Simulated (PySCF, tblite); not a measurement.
# C5H8: changes of charge, electronic excitations, EPR parameters, part 3 of 4

tblite 0.8.0 and PySCF 2.14.0. Atoms count from 0. Earlier steps stand in the parts before.

## 21. Single point (C₅H₈+ (doublet)): wB97X-D3(BJ)/6-311+G**

Geometry: PBE0-D3(BJ)/def2-SVP, that of another charge or spin state.

The job: settings as JSON, then the geometry in Å.

```
{"job": {"kind": "sp", "xc": "wB97X", "basis": "6-311+G**", "d3": "d3bj", "grid": 2, "scf": {"damp": 0.5}}, "charge": 1, "multiplicity": 2}
C     -0.236920     1.434819     0.096276
C     -0.090102    -0.071854    -0.015910
C      1.352633    -0.537300     0.062447
C     -1.193212    -0.969550     0.474430
C     -1.088175    -0.862790    -0.816608
H      0.169733     1.802938     1.053489
H     -1.291998     1.738626     0.034266
H      0.314900     1.948027    -0.709537
H      1.423639    -1.631817    -0.016971
H      1.956431    -0.095583    -0.748390
H      1.816830    -0.232351     1.015644
H     -1.696894    -1.389129     1.342446
H     -1.440024    -1.129445    -1.810741
```

The program printed:

```text
damping 0.50 in the first 6 cycles
final grid: 99016 points
cycle   1  E = -195.0189208020  dE =  1.197e+00  |g| = 2.514e-01  |ddm| = 2.139e+00
cycle   2  E = -195.0574613606  dE = -3.854e-02  |g| = 9.226e-02  |ddm| = 7.008e-01
cycle   3  E = -195.0625771777  dE = -5.116e-03  |g| = 5.259e-02  |ddm| = 3.057e-01
cycle   4  E = -195.0642726890  dE = -1.696e-03  |g| = 3.097e-02  |ddm| = 1.916e-01
cycle   5  E = -195.0648914828  dE = -6.188e-04  |g| = 1.861e-02  |ddm| = 1.193e-01
cycle   6  E = -195.0652610411  dE = -3.696e-04  |g| = 4.862e-03  |ddm| = 1.502e-01
cycle   7  E = -195.0653012417  dE = -4.020e-05  |g| = 2.050e-03  |ddm| = 3.705e-02
cycle   8  E = -195.0653144629  dE = -1.322e-05  |g| = 7.953e-04  |ddm| = 1.805e-02
cycle   9  E = -195.0653176048  dE = -3.142e-06  |g| = 3.517e-04  |ddm| = 6.278e-03
cycle  10  E = -195.0653178892  dE = -2.844e-07  |g| = 1.519e-04  |ddm| = 1.945e-03
cycle  11  E = -195.0653179824  dE = -9.323e-08  |g| = 9.100e-05  |ddm| = 8.531e-04
cycle  12  E = -195.0653180159  dE = -3.350e-08  |g| = 3.546e-05  |ddm| = 5.830e-04
cycle  13  E = -195.0653180224  dE = -6.492e-09  |g| = 1.444e-05  |ddm| = 2.375e-04
converged SCF energy = -195.0653180224
```

Run time: 17 s. Hardware: 1 thread of Arm Neoverse V1, shared host; peak memory 0.75 GiB.

## 22. Single point (C₅H₈): wB97X-D3(BJ)/6-311+G**

Geometry: PBE0-D3(BJ)/def2-SVP, that of another charge or spin state.

The job: settings as JSON, then the geometry in Å.

```
{"job": {"kind": "sp", "xc": "wB97X", "basis": "6-311+G**", "d3": "d3bj", "grid": 2, "scf": {"damp": 0.5}}, "charge": 0, "multiplicity": 1}
C     -0.240032     1.432719    -0.139209
C     -0.076434    -0.060977    -0.017493
C      1.312817    -0.560938     0.287247
C     -1.143273    -1.064036     0.454443
C     -1.164097    -0.805416    -0.810929
H     -0.085796     1.852538     0.874066
H     -1.235554     1.734575    -0.488832
H      0.532846     1.856036    -0.796464
H      1.352133    -1.638280     0.492757
H      1.927657    -0.355825    -0.610899
H      1.751877    -0.002575     1.126333
H     -1.317454    -1.675444     1.342753
H     -1.630330    -0.712802    -1.794437
```

The program printed:

```text
damping 0.50 in the first 6 cycles
final grid: 99016 points
cycle   1  E = -195.3664188769  dE =  8.218e-01  |g| = 2.330e-01  |ddm| = 3.435e+00
cycle   2  E = -195.3801155437  dE = -1.370e-02  |g| = 1.103e-01  |ddm| = 3.042e-01
cycle   3  E = -195.3832786154  dE = -3.163e-03  |g| = 6.286e-02  |ddm| = 1.686e-01
cycle   4  E = -195.3843635985  dE = -1.085e-03  |g| = 3.681e-02  |ddm| = 1.158e-01
cycle   5  E = -195.3847536144  dE = -3.900e-04  |g| = 2.183e-02  |ddm| = 7.786e-02
cycle   6  E = -195.3849705865  dE = -2.170e-04  |g| = 4.618e-03  |ddm| = 1.038e-01
cycle   7  E = -195.3849828913  dE = -1.230e-05  |g| = 1.163e-03  |ddm| = 3.674e-02
cycle   8  E = -195.3849839333  dE = -1.042e-06  |g| = 1.371e-04  |ddm| = 1.685e-02
cycle   9  E = -195.3849839514  dE = -1.810e-08  |g| = 5.418e-05  |ddm| = 3.110e-03
cycle  10  E = -195.3849839530  dE = -1.603e-09  |g| = 1.518e-05  |ddm| = 6.084e-04
converged SCF energy = -195.3849839530
```

It took 7.7 s on 1 thread of Arm Neoverse V1, shared host; peak memory 0.75 GiB.

## 23. Single point (C₅H₈+ (doublet), CC1(C)[CH][CH+]1): wB97X-D3(BJ)/6-311+G**

Geometry: PBE0-D3(BJ)/def2-SVP.

The job, as its differences from that of step 22:

```diff
@@ -1,2 +1,2 @@
-{"job": {"kind": "sp", "xc": "wB97X", "basis": "6-311+G**", "d3": "d3bj", "grid": 2, "scf": {"damp": 0.5}}, "charge": 0, "multiplicity": 1}
+{"job": {"kind": "sp", "xc": "wB97X", "basis": "6-311+G**", "d3": "d3bj", "grid": 2, "scf": {"damp": 0.5}}, "charge": 1, "multiplicity": 2}
 C     -0.240032     1.432719    -0.139209
```

The program printed:

```text
damping 0.50 in the first 6 cycles
final grid: 99016 points
cycle   1  E = -195.0343989698  dE =  1.154e+00  |g| = 2.612e-01  |ddm| = 2.246e+00
cycle   2  E = -195.0737919476  dE = -3.939e-02  |g| = 9.327e-02  |ddm| = 6.642e-01
cycle   3  E = -195.0790978692  dE = -5.306e-03  |g| = 5.324e-02  |ddm| = 2.488e-01
cycle   4  E = -195.0808860155  dE = -1.788e-03  |g| = 3.132e-02  |ddm| = 1.496e-01
cycle   5  E = -195.0815414049  dE = -6.554e-04  |g| = 1.887e-02  |ddm| = 9.223e-02
cycle   6  E = -195.0819366555  dE = -3.953e-04  |g| = 5.071e-03  |ddm| = 1.144e-01
cycle   7  E = -195.0819809891  dE = -4.433e-05  |g| = 2.103e-03  |ddm| = 2.667e-02
cycle   8  E = -195.0819954451  dE = -1.446e-05  |g| = 8.148e-04  |ddm| = 1.211e-02
cycle   9  E = -195.0819992329  dE = -3.788e-06  |g| = 3.473e-04  |ddm| = 4.926e-03
cycle  10  E = -195.0820000242  dE = -7.913e-07  |g| = 1.903e-04  |ddm| = 2.367e-03
cycle  11  E = -195.0820002688  dE = -2.446e-07  |g| = 1.010e-04  |ddm| = 1.382e-03
cycle  12  E = -195.0820003197  dE = -5.092e-08  |g| = 3.603e-05  |ddm| = 7.573e-04
cycle  13  E = -195.0820003250  dE = -5.255e-09  |g| = 1.391e-05  |ddm| = 2.466e-04
converged SCF energy = -195.0820003250
```

Run time: 17 s. Hardware: 1 thread of Arm Neoverse V1, shared host; peak memory 0.75 GiB.

## 24. Single point (C5H8): wB97X-D3(BJ)/6-311+G** in N,N-dimethylformamide

Geometry: PBE0-D3(BJ)/def2-SVP.

The job: settings as JSON, then the geometry in Å.

```
{"job": {"kind": "sp", "xc": "wB97X", "basis": "6-311+G**", "d3": "d3bj", "grid": 2, "solvent": "N,N-dimethylformamide", "scf": {"damp": 0.5}}, "charge": 0, "multiplicity": 1}
C     -0.236920     1.434819     0.096276
C     -0.090102    -0.071854    -0.015910
C      1.352633    -0.537300     0.062447
C     -1.193212    -0.969550     0.474430
C     -1.088175    -0.862790    -0.816608
H      0.169733     1.802938     1.053489
H     -1.291998     1.738626     0.034266
H      0.314900     1.948027    -0.709537
H      1.423639    -1.631817    -0.016971
H      1.956431    -0.095583    -0.748390
H      1.816830    -0.232351     1.015644
H     -1.696894    -1.389129     1.342446
H     -1.440024    -1.129445    -1.810741
```

The program printed:

```text
damping 0.50 in the first 6 cycles
final grid: 99016 points
cycle   1  E = -195.3970092799  dE =  8.188e-01  |g| = 2.306e-01  |ddm| = 3.044e+00
cycle   2  E = -195.4099707780  dE = -1.296e-02  |g| = 1.095e-01  |ddm| = 2.760e-01
cycle   3  E = -195.4130652914  dE = -3.095e-03  |g| = 6.264e-02  |ddm| = 1.784e-01
cycle   4  E = -195.4141357420  dE = -1.070e-03  |g| = 3.676e-02  |ddm| = 1.179e-01
cycle   5  E = -195.4145237843  dE = -3.880e-04  |g| = 2.184e-02  |ddm| = 7.674e-02
cycle   6  E = -195.4147421266  dE = -2.183e-04  |g| = 4.689e-03  |ddm| = 9.946e-02
cycle   7  E = -195.4147552591  dE = -1.313e-05  |g| = 1.226e-03  |ddm| = 2.932e-02
cycle   8  E = -195.4147564899  dE = -1.231e-06  |g| = 1.665e-04  |ddm| = 1.331e-02
cycle   9  E = -195.4147565144  dE = -2.449e-08  |g| = 6.670e-05  |ddm| = 2.625e-03
cycle  10  E = -195.4147565164  dE = -1.929e-09  |g| = 1.322e-05  |ddm| = 5.571e-04
converged SCF energy = -195.4147565164
```

Run time: 8.2 s. Hardware: 1 thread of Arm Neoverse V1, shared host; peak memory 0.77 GiB.

## 25. Single point (C5H8+ (doublet), CC1(C)[CH][CH+]1): wB97X-D3(BJ)/6-311+G** in N,N-dimethylformamide

Geometry: PBE0-D3(BJ)/def2-SVP.

The job: settings as JSON, then the geometry in Å.

```
{"job": {"kind": "sp", "xc": "wB97X", "basis": "6-311+G**", "d3": "d3bj", "grid": 2, "solvent": "N,N-dimethylformamide", "scf": {"damp": 0.5}}, "charge": 1, "multiplicity": 2}
C     -0.240032     1.432719    -0.139209
C     -0.076434    -0.060977    -0.017493
C      1.312817    -0.560938     0.287247
C     -1.143273    -1.064036     0.454443
C     -1.164097    -0.805416    -0.810929
H     -0.085796     1.852538     0.874066
H     -1.235554     1.734575    -0.488832
H      0.532846     1.856036    -0.796464
H      1.352133    -1.638280     0.492757
H      1.927657    -0.355825    -0.610899
H      1.751877    -0.002575     1.126333
H     -1.317454    -1.675444     1.342753
H     -1.630330    -0.712802    -1.794437
```

The program printed:

```text
damping 0.50 in the first 6 cycles
final grid: 99016 points
cycle   1  E = -195.1297029571  dE =  1.059e+00  |g| = 2.490e-01  |ddm| = 2.236e+00
cycle   2  E = -195.1646510255  dE = -3.495e-02  |g| = 9.187e-02  |ddm| = 6.167e-01
cycle   3  E = -195.1697016793  dE = -5.051e-03  |g| = 5.242e-02  |ddm| = 2.590e-01
cycle   4  E = -195.1714098798  dE = -1.708e-03  |g| = 3.092e-02  |ddm| = 1.593e-01
cycle   5  E = -195.1720424268  dE = -6.325e-04  |g| = 1.867e-02  |ddm| = 9.968e-02
cycle   6  E = -195.1724307322  dE = -3.883e-04  |g| = 5.120e-03  |ddm| = 1.250e-01
cycle   7  E = -195.1724778600  dE = -4.713e-05  |g| = 2.203e-03  |ddm| = 3.052e-02
cycle   8  E = -195.1724945202  dE = -1.666e-05  |g| = 8.834e-04  |ddm| = 1.419e-02
cycle   9  E = -195.1724991447  dE = -4.624e-06  |g| = 4.045e-04  |ddm| = 5.483e-03
cycle  10  E = -195.1725001365  dE = -9.918e-07  |g| = 2.383e-04  |ddm| = 2.483e-03
cycle  11  E = -195.1725005146  dE = -3.782e-07  |g| = 1.192e-04  |ddm| = 1.753e-03
cycle  12  E = -195.1725006059  dE = -9.127e-08  |g| = 4.234e-05  |ddm| = 1.052e-03
cycle  13  E = -195.1725006128  dE = -6.888e-09  |g| = 1.850e-05  |ddm| = 2.733e-04
converged SCF energy = -195.1725006128
```

Wall time 18 s (1 thread of Arm Neoverse V1, shared host); peak memory 0.78 GiB.

## 26. Changes of charge: wB97X-D3(BJ)/6-311+G**

This step combines the energies above: geometries from PBE0-D3(BJ)/def2-SVP, zero-point and thermal terms from PBE0-D3(BJ)/def2-SVP.

The job: settings as JSON, then the geometry in Å.

```
{"job": {"kind": "rx", "dirs": [1], "geom": {"xc": "PBE0", "basis": "def2-SVP", "d3": "d3bj", "grid": 1}, "hess": 1, "level": {"xc": "wB97X", "basis": "6-311+G**", "d3": "d3bj", "scf": {"damp": 0.5}, "solvents": ["N,N-dimethylformamide"]}}, "charge": 0, "multiplicity": 1}
C     -0.236920     1.434819     0.096276
C     -0.090102    -0.071854    -0.015910
C      1.352633    -0.537300     0.062447
C     -1.193212    -0.969550     0.474430
C     -1.088175    -0.862790    -0.816608
H      0.169733     1.802938     1.053489
H     -1.291998     1.738626     0.034266
H      0.314900     1.948027    -0.709537
H      1.423639    -1.631817    -0.016971
H      1.956431    -0.095583    -0.748390
H      1.816830    -0.232351     1.015644
H     -1.696894    -1.389129     1.342446
H     -1.440024    -1.129445    -1.810741
```

Output (the driver's rows laid out field by field):

```text
ionisation and electron attachment, wB97X-D3(BJ)/6-311+G** // PBE0-D3(BJ)/def2-SVP

row 1
  change                  oxidation
  charge                  1
  multiplicity            2
  vertical_ev             9.4348
  vertical_s2             0.753
  formula                 C5H8
  smiles                  CC1(C)[CH][CH+]1
  kept                    yes
  pieces                  1
  point_group             C2
  adiabatic_electronic_ev 8.9808
  adiabatic_ev            8.8688
  free_energy_ev          8.8284
  s2                      0.756
  bonds_moved             1 4 1.504 1.538; 1 3 1.504 1.539; 0 1 1.518 1.508; 1 2 1.518 1.508
  spin_on                 1 C 0.287; 3 C 0.258; 4 C 0.257
  charge_moved            3 C 0.185; 4 C 0.185; 1 C 0.098; 12 H 0.09
  vertical_back_ev        8.2446
  relaxation_parent_ev    0.7362
  relaxation_ion_ev       0.4539
  reorganisation_ev       1.1901
  solution                solvent N,N-dimethylformamide, absolute_potential_v 6.4397, solvation_parent_kj -7.13, solvation_ion_kj -237.61
```

It took 75 s on 1 thread of Arm Neoverse V1, shared host; peak memory 0.78 GiB.

Energy taken up on oxidation, or given off on reduction (eV; adiabatic with zero-point energy):

| change | product | vertical | adiabatic | free energy | reorganisation | ⟨S²⟩ |
| --- | --- | --- | --- | --- | --- | --- |
| oxidation (multiplicity 2) | CC1(C)[CH][CH+]1 | 9.43 | 8.87 | 8.83 | 1.19 | 0.76 |

On oxidation to multiplicity 2 charge changes most on C3 (+0.18 e), C4 (+0.18 e), C1 (+0.10 e); the spin sits on C1 (0.29), C3 (0.26), C4 (0.26); the bond C1–C4 goes from 1.504 to 1.538 Å; the absolute potential is 6.44 V in N,N-dimethylformamide.

## 27. Single point (C5H8): TPSSh-D3(BJ)/cc-pVDZ

Geometry: PBE0-D3(BJ)/def2-SVP.

The job, as its differences from that of step 26:

```diff
@@ -1,2 +1,2 @@
-{"job": {"kind": "rx", "dirs": [1], "geom": {"xc": "PBE0", "basis": "def2-SVP", "d3": "d3bj", "grid": 1}, "hess": 1, "level": {"xc": "wB97X", "basis": "6-311+G**", "d3": "d3bj", "scf": {"damp": 0.5}, "solvents": ["N,N-dimethylformamide"]}}, "charge": 0, "multiplicity": 1}
+{"job": {"kind": "sp", "xc": "TPSSh", "basis": "cc-pVDZ", "d3": "d3bj", "grid": 3}, "charge": 0, "multiplicity": 1}
 C     -0.236920     1.434819     0.096276
```

The program printed:

```text
coarse grid: 45680 points
cycle   1  E = -195.2433884395  dE =  4.740e-01  |g| = 4.192e-01  |ddm| = 6.636e+00
cycle   2  E = -195.2235119925  dE =  1.988e-02  |g| = 5.008e-01  |ddm| = 1.916e+00
cycle   3  E = -195.2943609540  dE = -7.085e-02  |g| = 6.037e-02  |ddm| = 1.017e+00
cycle   4  E = -195.2951291325  dE = -7.682e-04  |g| = 2.271e-02  |ddm| = 1.150e-01
cycle   5  E = -195.2952568460  dE = -1.277e-04  |g| = 2.141e-03  |ddm| = 3.753e-02
cycle   6  E = -195.2952581418  dE = -1.296e-06  |g| = 3.296e-04  |ddm| = 5.001e-03
final grid: 149056 points
cycle   7  E = -195.2953838826  dE = -1.753e-08  |g| = 4.861e-04  |ddm| = 3.124e-03
cycle   8  E = -195.2953837953  dE =  8.730e-08  |g| = 7.517e-04  |ddm| = 2.069e-03
cycle   9  E = -195.2953839404  dE = -1.451e-07  |g| = 1.626e-04  |ddm| = 1.246e-03
cycle  10  E = -195.2953839475  dE = -7.090e-09  |g| = 6.287e-06  |ddm| = 2.335e-04
converged SCF energy = -195.2953839475
```

Wall time 8 s (1 thread of Arm Neoverse V1, shared host); peak memory 0.63 GiB.

## 28. Single point (C5H8+ (doublet)): TPSSh-D3(BJ)/cc-pVDZ

Geometry: PBE0-D3(BJ)/def2-SVP, that of another charge or spin state.

The job, as its differences from that of step 27:

```diff
@@ -1,2 +1,2 @@
-{"job": {"kind": "sp", "xc": "TPSSh", "basis": "cc-pVDZ", "d3": "d3bj", "grid": 3}, "charge": 0, "multiplicity": 1}
+{"job": {"kind": "sp", "xc": "TPSSh", "basis": "cc-pVDZ", "d3": "d3bj", "grid": 3}, "charge": 1, "multiplicity": 2}
 C     -0.236920     1.434819     0.096276
```

The program printed:

```text
final grid: 149056 points
cycle   1  E = -194.9610892443  dE =  6.369e-10  |g| = 5.482e-05  |ddm| = 1.570e-04
converged SCF energy = -194.9610892443
```

It took 46 s on 1 thread of Arm Neoverse V1, shared host; peak memory 0.65 GiB.

## 29. Single point (C5H8): TPSSh-D3(BJ)/cc-pVDZ

Geometry: PBE0-D3(BJ)/def2-SVP, that of another charge or spin state.

The job: settings as JSON, then the geometry in Å.

```
{"job": {"kind": "sp", "xc": "TPSSh", "basis": "cc-pVDZ", "d3": "d3bj", "grid": 3}, "charge": 0, "multiplicity": 1}
C     -0.240032     1.432719    -0.139209
C     -0.076434    -0.060977    -0.017493
C      1.312817    -0.560938     0.287247
C     -1.143273    -1.064036     0.454443
C     -1.164097    -0.805416    -0.810929
H     -0.085796     1.852538     0.874066
H     -1.235554     1.734575    -0.488832
H      0.532846     1.856036    -0.796464
H      1.352133    -1.638280     0.492757
H      1.927657    -0.355825    -0.610899
H      1.751877    -0.002575     1.126333
H     -1.317454    -1.675444     1.342753
H     -1.630330    -0.712802    -1.794437
```

The program printed:

```text
coarse grid: 45680 points
cycle   1  E = -195.2169965369  dE =  4.795e-01  |g| = 4.181e-01  |ddm| = 6.634e+00
cycle   2  E = -195.1953981489  dE =  2.160e-02  |g| = 5.063e-01  |ddm| = 1.931e+00
cycle   3  E = -195.2677799792  dE = -7.238e-02  |g| = 6.370e-02  |ddm| = 1.032e+00
cycle   4  E = -195.2686384304  dE = -8.585e-04  |g| = 2.399e-02  |ddm| = 1.220e-01
cycle   5  E = -195.2687836231  dE = -1.452e-04  |g| = 2.705e-03  |ddm| = 4.059e-02
cycle   6  E = -195.2687857025  dE = -2.079e-06  |g| = 7.563e-04  |ddm| = 6.624e-03
final grid: 149056 points
cycle   7  E = -195.2689538208  dE =  4.004e-08  |g| = 9.548e-04  |ddm| = 3.684e-03
cycle   8  E = -195.2689536640  dE =  1.568e-07  |g| = 1.219e-03  |ddm| = 3.891e-03
cycle   9  E = -195.2689540652  dE = -4.012e-07  |g| = 6.717e-05  |ddm| = 2.182e-03
cycle  10  E = -195.2689540663  dE = -1.115e-09  |g| = 1.672e-05  |ddm| = 1.119e-04
converged SCF energy = -195.2689540663
```

Run time: 7.9 s. Hardware: 1 thread of Arm Neoverse V1, shared host; peak memory 0.64 GiB.

## 30. Single point (C₅H₈+ (doublet), CC1(C)[CH][CH+]1): TPSSh-D3(BJ)/cc-pVDZ

Geometry: PBE0-D3(BJ)/def2-SVP.

The job, as its differences from that of step 29:

```diff
@@ -1,2 +1,2 @@
-{"job": {"kind": "sp", "xc": "TPSSh", "basis": "cc-pVDZ", "d3": "d3bj", "grid": 3}, "charge": 0, "multiplicity": 1}
+{"job": {"kind": "sp", "xc": "TPSSh", "basis": "cc-pVDZ", "d3": "d3bj", "grid": 3}, "charge": 1, "multiplicity": 2}
 C     -0.240032     1.432719    -0.139209
```

The program printed:

```text
final grid: 149056 points
cycle   1  E = -194.9166828960  dE =  1.739e-02  |g| = 3.249e-01  |ddm| = 1.190e+00
cycle   2  E = -194.8721295456  dE =  4.455e-02  |g| = 4.338e-01  |ddm| = 1.343e+00
cycle   3  E = -194.9764466333  dE = -1.043e-01  |g| = 4.120e-02  |ddm| = 7.544e-01
cycle   4  E = -194.9773007019  dE = -8.541e-04  |g| = 1.284e-02  |ddm| = 8.931e-02
cycle   5  E = -194.9773824875  dE = -8.179e-05  |g| = 5.008e-03  |ddm| = 2.696e-02
cycle   6  E = -194.9773960778  dE = -1.359e-05  |g| = 7.812e-04  |ddm| = 9.654e-03
cycle   7  E = -194.9773966575  dE = -5.796e-07  |g| = 2.714e-04  |ddm| = 2.519e-03
cycle   8  E = -194.9773967295  dE = -7.203e-08  |g| = 1.077e-04  |ddm| = 9.259e-04
cycle   9  E = -194.9773967329  dE = -3.363e-09  |g| = 8.916e-05  |ddm| = 2.832e-04
converged SCF energy = -194.9773967329
```

It took 19 s on 1 thread of Arm Neoverse V1, shared host; peak memory 0.63 GiB.

## 31. Single point (C₅H₈): TPSSh-D3(BJ)/cc-pVDZ in dichloromethane

Geometry: PBE0-D3(BJ)/def2-SVP.

The job: settings as JSON, then the geometry in Å.

```
{"job": {"kind": "sp", "xc": "TPSSh", "basis": "cc-pVDZ", "d3": "d3bj", "grid": 3, "solvent": "dichloromethane"}, "charge": 0, "multiplicity": 1}
C     -0.236920     1.434819     0.096276
C     -0.090102    -0.071854    -0.015910
C      1.352633    -0.537300     0.062447
C     -1.193212    -0.969550     0.474430
C     -1.088175    -0.862790    -0.816608
H      0.169733     1.802938     1.053489
H     -1.291998     1.738626     0.034266
H      0.314900     1.948027    -0.709537
H      1.423639    -1.631817    -0.016971
H      1.956431    -0.095583    -0.748390
H      1.816830    -0.232351     1.015644
H     -1.696894    -1.389129     1.342446
H     -1.440024    -1.129445    -1.810741
```

The program printed:

```text
final grid: 149056 points
cycle   1  E = -195.2970654899  dE = -8.191e-05  |g| = 7.933e-03  |ddm| = 7.128e-02
cycle   2  E = -195.2970598028  dE =  5.687e-06  |g| = 9.258e-03  |ddm| = 3.742e-02
cycle   3  E = -195.2970839493  dE = -2.415e-05  |g| = 9.547e-04  |ddm| = 1.868e-02
cycle   4  E = -195.2970841396  dE = -1.903e-07  |g| = 3.612e-04  |ddm| = 1.844e-03
cycle   5  E = -195.2970841727  dE = -3.315e-08  |g| = 4.381e-05  |ddm| = 6.525e-04
cycle   6  E = -195.2970841732  dE = -4.181e-10  |g| = 2.259e-05  |ddm| = 1.115e-04
converged SCF energy = -195.2970841732
```

It took 8.3 s on 1 thread of Arm Neoverse V1, shared host; peak memory 0.72 GiB.

## 32. Single point (C₅H₈+ (doublet), CC1(C)[CH][CH+]1): TPSSh-D3(BJ)/cc-pVDZ in dichloromethane

Geometry: PBE0-D3(BJ)/def2-SVP.

The job: settings as JSON, then the geometry in Å.

```
{"job": {"kind": "sp", "xc": "TPSSh", "basis": "cc-pVDZ", "d3": "d3bj", "grid": 3, "solvent": "dichloromethane"}, "charge": 1, "multiplicity": 2}
C     -0.240032     1.432719    -0.139209
C     -0.076434    -0.060977    -0.017493
C      1.312817    -0.560938     0.287247
C     -1.143273    -1.064036     0.454443
C     -1.164097    -0.805416    -0.810929
H     -0.085796     1.852538     0.874066
H     -1.235554     1.734575    -0.488832
H      0.532846     1.856036    -0.796464
H      1.352133    -1.638280     0.492757
H      1.927657    -0.355825    -0.610899
H      1.751877    -0.002575     1.126333
H     -1.317454    -1.675444     1.342753
H     -1.630330    -0.712802    -1.794437
```

The program printed:

```text
final grid: 149056 points
cycle   1  E = -195.0589562994  dE = -2.991e-04  |g| = 1.055e-02  |ddm| = 1.218e-01
cycle   2  E = -195.0589268217  dE =  2.948e-05  |g| = 1.330e-02  |ddm| = 4.040e-02
cycle   3  E = -195.0590207630  dE = -9.394e-05  |g| = 1.730e-03  |ddm| = 2.257e-02
cycle   4  E = -195.0590222356  dE = -1.473e-06  |g| = 6.701e-04  |ddm| = 4.068e-03
cycle   5  E = -195.0590224798  dE = -2.442e-07  |g| = 1.262e-04  |ddm| = 1.227e-03
cycle   6  E = -195.0590224906  dE = -1.083e-08  |g| = 9.065e-05  |ddm| = 4.309e-04
cycle   7  E = -195.0590224953  dE = -4.652e-09  |g| = 2.948e-05  |ddm| = 1.903e-04
converged SCF energy = -195.0590224953
```

Wall time 15 s (1 thread of Arm Neoverse V1, shared host); peak memory 0.73 GiB.

[end of part 3 of 4]
